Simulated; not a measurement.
Debugging harmonic frequencies at the relaxed geometry of CH₇BSi, SMILES CB[SiH3] (unnamed code's Python interface).

Script `freq_ch7bsi.py`:
```python
'''Vibrations of CH7BSi.'''

import itertools

import dft as az
from ase.data import atomic_numbers, covalent_radii
import numpy as np

geometry_ang = [
    ('C', (-1.1216, 0.7549, -0.541)),
    ('B', (0.3444, 0.3376, -0.5962)),
    ('Si', (0.9745, -0.7951, 0.8193)),
    ('H', (-1.753, -0.059, -0.7645)),
    ('H', (-1.339, 1.5748, -1.3385)),
    ('H', (-1.4098, 1.229, 0.4475)),
    ('H', (0.827, 0.1199, -1.6598)),
    ('H', (0.4781, -2.1275, 0.6764)),
    ('H', (0.6061, -0.2182, 2.1725)),
    ('H', (5.1882, -1.8155, 1.652)),
]
geometry = az.Crystal.molecule()
for symbol, xyz in geometry_ang:
    geometry = geometry.atom(symbol, xyz)

calc = (
    geometry.calculation()
    .basis(gaussian='def2-SVP')
    .functional('PBE0')
)
symbols = [site.symbol for site in geometry.cartesian_sites]
start = np.array([site.position_ang for site in geometry.cartesian_sites], dtype=float)
summary = calc.relax(force_tolerance=0.003, max_steps=30).run(threads=1, backend='cpu').report
end = np.array(summary['positions_ang'])

# pairs closer than 1.2 times the sum of covalent radii, before or after
radius = [covalent_radii[atomic_numbers[s]] for s in symbols]
span = lambda where, i, j: np.linalg.norm(where[i] - where[j])
bonded = [(i, j) for i, j in itertools.combinations(range(len(symbols)), 2) if min(span(start, i, j), span(end, i, j)) < 1.2 * (radius[i] + radius[j])]
print('pair        before    after (A)')
for i, j in bonded:
    print(f'{symbols[i]}{i}-{symbols[j]}{j}'.ljust(10), f'{span(start, i, j):8.4f} {span(end, i, j):8.4f}')
for first, second in list(itertools.combinations(bonded, 2)):
    shared = set(first) & set(second)
    if shared and symbols[(j := shared.pop())] != 'H':
        i, k = sorted((set(first) | set(second)) - {j})
        u, v = end[i] - end[j], end[k] - end[j]
        angle = np.degrees(np.arccos(np.clip(u @ v / np.linalg.norm(u) / np.linalg.norm(v), -1, 1)))
        print(f'final angle {symbols[i]}{i}-{symbols[j]}{j}-{symbols[k]}{k}: {angle:.2f} deg')

# frequencies need a stationary point, so they are taken at the relaxed geometry
minimum = az.Crystal.molecule()
for symbol, place in zip(symbols, end):
    minimum = minimum.atom(symbol, place.tolist())
vibrating = (
    minimum.calculation()
    .basis(gaussian='def2-SVP')
    .functional('PBE0')
    .phonons(temperatures=(100, 500, 100))
)
vib = vibrating.run(threads=1, backend='cpu').report['vibrations']
sums = vib['harmonic_sums']
modes = [m['omega_inv_cm'] for m in sums['modes_at_gamma'] if m['rigid_motion'] == 'no']
for number, w in enumerate(modes, start=1):
    print(f'mode {number:2d} {w:9.1f} 1/cm {w / 8065.544 * 1000:8.2f} meV')
print('imaginary modes:', sum(w < 0 for w in modes), ' zero-point energy:', round(sums['zero_point_energy_ev'], 4), 'eV')
print('T (K)   F_vib (eV)   S_vib (meV/K)   C_vib (meV/K)')
for row in zip(sums['temperatures_k'], sums['vibrational_free_energy_ev'], vib['entropy_ev_per_k'], vib['heat_capacity_ev_per_k']):
    print(f'{row[0]:6.1f} {row[1]:11.4f} {1000 * row[2]:13.4f} {1000 * row[3]:15.4f}')

# all hydrogen replaced by deuterium
heavier = vibrating.phonons(masses={'H': 2.014102}).run(threads=1, backend='cpu').report['vibrations']['harmonic_sums']
print('deuterated (1/cm):', ' '.join(f'{m["omega_inv_cm"]:.0f}' for m in heavier['modes_at_gamma'] if m['rigid_motion'] == 'no'))
print('zero-point energy falls by', round(sums['zero_point_energy_ev'] - heavier['zero_point_energy_ev'], 4), 'eV')
```

```console
$ python freq_ch7bsi.py
Traceback (most recent call last):
  File "freq_ch7bsi.py", line 32, in <module>
    summary = calc.relax(force_tolerance=0.003, max_steps=30).run(threads=1, backend='cpu').report
              ~~~~~~~~~~~~~~~~~~~~~~~~~~~~~~~~~~~~~~~~~~~~~~~~~~~^^^^^^^^^^^^^^^^^^^^^^^^^^
  ...
dft.NonConvergedError: geometry relaxation did not converge after 30 steps: max|allowed force component| = 2.79e-2 eV/Å (threshold 3.0e-3). Raise `relax.max_steps` over both its present limit and 30, loosen `relax.f_tol`, or start from a geometry closer to equilibrium. Where this run's directory can be resumed (`checkpoint.write`), a resume goes on for up to `relax.max_steps` more
$ echo $?
1
```
(Library frames cut from the traceback.)

Find the fault and give the corrected script.

The fault: one atom is pulled far from the rest. The cap on steps that the faulty run carried goes too. The correction:

```diff
--- before
+++ after
@@ -18,3 +18,3 @@
     ('H', (0.6061, -0.2182, 2.1725)),
-    ('H', (5.1882, -1.8155, 1.652)),
+    ('H', (2.4764, -0.8677, 0.7873)),
 ]
@@ -31,3 +31,3 @@
 start = np.array([site.position_ang for site in geometry.cartesian_sites], dtype=float)
-summary = calc.relax(force_tolerance=0.003, max_steps=30).run(threads=1, backend='cpu').report
+summary = calc.relax(force_tolerance=0.003).run(threads=1, backend='cpu').report
 end = np.array(summary['positions_ang'])
```

The mended script runs so:

`python freq_ch7bsi.py` gives:
```text
pair        before    after (A)
C0-B1        1.5252   1.5553
C0-H3        1.0541   1.1131
C0-H4        1.1643   1.1008
C0-H5        1.1336   1.0993
B1-Si2       1.9193   2.0255
B1-H6        1.1881   1.2145
Si2-H7       1.4290   1.4992
Si2-H8       1.5165   1.4990
Si2-H9       1.5040   1.5024
final angle B1-C0-H3: 102.27 deg
final angle B1-C0-H4: 114.57 deg
final angle B1-C0-H5: 116.50 deg
final angle C0-B1-Si2: 124.72 deg
final angle C0-B1-H6: 118.43 deg
final angle H3-C0-H4: 105.20 deg
final angle H3-C0-H5: 106.27 deg
final angle H4-C0-H5: 110.63 deg
final angle Si2-B1-H6: 116.81 deg
final angle B1-Si2-H7: 111.95 deg
final angle B1-Si2-H8: 114.20 deg
final angle B1-Si2-H9: 107.98 deg
final angle H7-Si2-H8: 108.05 deg
final angle H7-Si2-H9: 106.92 deg
final angle H8-Si2-H9: 107.41 deg
mode  1      53.4 1/cm     6.62 meV
mode  2     128.0 1/cm    15.87 meV
mode  3     215.6 1/cm    26.73 meV
mode  4     425.1 1/cm    52.71 meV
mode  5     508.1 1/cm    63.00 meV
mode  6     528.5 1/cm    65.52 meV
mode  7     628.0 1/cm    77.86 meV
mode  8     838.1 1/cm   103.91 meV
mode  9     842.9 1/cm   104.50 meV
mode 10     881.3 1/cm   109.27 meV
mode 11     927.3 1/cm   114.97 meV
mode 12     947.6 1/cm   117.49 meV
mode 13    1031.7 1/cm   127.92 meV
mode 14    1134.7 1/cm   140.69 meV
mode 15    1293.8 1/cm   160.41 meV
mode 16    1390.1 1/cm   172.35 meV
mode 17    1444.1 1/cm   179.04 meV
mode 18    2193.0 1/cm   271.90 meV
mode 19    2208.4 1/cm   273.80 meV
mode 20    2211.6 1/cm   274.20 meV
mode 21    2585.8 1/cm   320.60 meV
mode 22    2999.7 1/cm   371.91 meV
mode 23    3109.9 1/cm   385.58 meV
mode 24    3170.6 1/cm   393.11 meV
imaginary modes: 0  zero-point energy: 1.965 eV
T (K)   F_vib (eV)   S_vib (meV/K)   C_vib (meV/K)
 100.0      1.9577        0.1747          0.2022
 200.0      1.9304        0.3708          0.3942
 300.0      1.8833        0.5724          0.6151
 400.0      1.8158        0.7776          0.8159
 500.0      1.7279        0.9783          0.9836
deuterated (1/cm): 40 94 178 312 389 412 526 628 654 666 676 728 836 930 994 1027 1180 1567 1589 1597 1912 2168 2285 2352
zero-point energy falls by 0.4933 eV
```

The frequencies are harmonic and unscaled, in a modest basis. The result belongs to the one conformer reached from this start, and soft torsions count as harmonic oscillators. It ran for 4.7 min on 1 thread of Arm Neoverse V1 (shared host), peak memory 0.23 GiB.

(A comment or docstring line of the script was reworded after the run, the code is as it ran; lines on the test bed's own set-up are left out of the output.)
